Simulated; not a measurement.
## Relaxing Sc2Pt

All numbers below come from DFT PBE, scalar-relativistic, plane waves, PAW. Cutoff 420 eV, Γ-centred k mesh, Gaussian smearing, no spin polarisation in the final step.

The start puts Sc2Pt on the AlB2 structure type (P6/mmm, No. 191), with Pt in place of Al, Sc in place of B, at a guessed volume.

```yaml
crystal:
  lattice:
    - [3.97816, 0.00000, 0.00000]
    - [-1.98908, 3.44518, 0.00000]
    - [0.00000, 0.00000, 4.29535]
  atoms:
    - { symbol: Sc, position: [0.33333, 0.66667, 0.50000] }
    - { symbol: Sc, position: [0.66667, 0.33333, 0.50000] }
    - { symbol: Pt, position: [0.00000, 0.00000, 0.00000] }
```

Cell and atoms relax at zero pressure; the relaxation can't lower the symmetry of the start.

Formation energies are uncorrected and refer to the elements' standard structures at the same level.

Q: What does it relax into?

A: It keeps P6/mmm (No. 191), but not the shape of the type it started on. Conventional cell: a = 4.679 Å, c = 2.859 Å. Sc has 5 Sc at 2.70–2.86 Å and 6 Pt at 3.06 Å; Pt has 2 Pt at 2.86 Å and 12 Sc at 3.06 Å.

```cif
data_structure
_symmetry_space_group_name_H-M 'P6/mmm'
_symmetry_Int_Tables_number 191
_cell_length_a 4.6788
_cell_length_b 4.6788
_cell_length_c 2.8590
_cell_angle_alpha 90.000
_cell_angle_beta 90.000
_cell_angle_gamma 120.000
_cell_volume 54.20
loop_
_atom_site_label
_atom_site_type_symbol
_atom_site_symmetry_multiplicity
_atom_site_Wyckoff_symbol
_atom_site_fract_x
_atom_site_fract_y
_atom_site_fract_z
_atom_site_occupancy
Sc1 Sc 2 d 0.33333 0.66667 0.50000 1
Pt1 Pt 1 a 0.00000 0.00000 0.00000 1
```

Q: What are its volume, energy, density and gap?

A: The volume per atom is 18.07 Å³ and the density is 8.73 g/cm³. The energy over the elements is -0.49 eV/atom and the gap on the 12×12×16 mesh is 0 eV (a metal).

The final run used a 12×12×16 mesh on its 3-atom cell and 0.10 eV smearing. The k mesh leaves about 4 meV/atom of noise in metals. Spin–orbit coupling is left out. Symmetry constrained the relaxation, so the result can be a saddle point.

Cost: 3 runs of about 2.9 core-minutes in all, on Arm Neoverse V2 (shared hosts).